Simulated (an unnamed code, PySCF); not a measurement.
Species: O₂, net charge 0, triplet state. 
Coordinates optimised at B3LYP-D3(BJ)/def2-TZVP (unnamed code):
SMILES: O=O
```xyz
2

O      0.0000     0.0000    -0.6021
O      0.0000     0.0000     0.6021
```
Charge 0, spin multiplicity 3.

Quantity: vertical singlet-triplet gap (E(singlet) - E(triplet); the singlet is one closed-shell determinant, which may describe it poorly; each state is the SCF solution reached for its spin; for the singlet the Hartree-Fock reference is unstable and T1 is 0.015), in kJ/mol. Frozen core in correlated methods unless marked; unrestricted references for open shells; no spin-orbit coupling. Non-relativistic. CBS(X,Y): correlation extrapolated as X^-3; Hartree-Fock from the larger set. The bracket is a focal-point correction in the basis named.

| level | program | vertical singlet-triplet gap (kJ/mol) |
|---|---|---|
| HF/def2-SVPD | unnamed code | 226.9 |
| HF/aug-cc-pVQZ | unnamed code | [?] |
| SVWN5/def2-TZVPD | unnamed code | 154.9 |
| r2SCAN/def2-TZVPD | unnamed code | 186.4 |
| BHLYP/def2-TZVPD | unnamed code | 178.4 |
| M06-2X/def2-TZVPD | PySCF | 155.1 |
| MP2/aug-cc-pVTZ | unnamed code | 125.4 |
| MP2/def2-TZVPPD | unnamed code | [?] |
| RI-MP2/aug-cc-pVQZ | unnamed code | 122.2 |
| RI-MP2/def2-QZVPPD | unnamed code | 122.8 |
| RI-MP2/CBS(aug-cc-pVTZ,aug-cc-pVQZ) | unnamed code | 119.6 |
| CCSD/aug-cc-pVTZ | unnamed code | 137.5 |
| CCSD/aug-cc-pVQZ | unnamed code | 136.1 |
| CCSD/def2-QZVPPD | unnamed code | 136.3 |
| CCSD(T)/aug-cc-pVDZ | unnamed code | 130.2 |
| CCSD(T)/def2-TZVPPD | unnamed code | 126.3 |
| CCSD(T)/aug-cc-pVQZ | unnamed code | 124.2 |
| RI-MP2/CBS(def2-TZVPPD,def2-QZVPPD)+[CCSD(T)-MP2]/def2-TZVPPD | unnamed code | [?] |
| RI-MP2/CBS(def2-TZVPPD,def2-QZVPPD)+[CCSD(T)-MP2]/def2-QZVPPD | unnamed code | [?] |
| CCSD(T)/CBS(def2-TZVPPD,def2-QZVPPD) | unnamed code | 123.1 |
| CCSD(T)/CBS(aug-cc-pVTZ,aug-cc-pVQZ) | unnamed code | [?] |

**Question.** Some entries are withheld; supply them.

**Answer.** 
- HF/aug-cc-pVQZ, vertical singlet-triplet gap (kJ/mol): 226.4
- MP2/def2-TZVPPD, vertical singlet-triplet gap (kJ/mol): 126.7
- RI-MP2/CBS(def2-TZVPPD,def2-QZVPPD)+[CCSD(T)-MP2]/def2-TZVPPD, vertical singlet-triplet gap (kJ/mol): 119.3
- RI-MP2/CBS(def2-TZVPPD,def2-QZVPPD)+[CCSD(T)-MP2]/def2-QZVPPD, vertical singlet-triplet gap (kJ/mol): 121.5
- CCSD(T)/CBS(aug-cc-pVTZ,aug-cc-pVQZ), vertical singlet-triplet gap (kJ/mol): 122.9
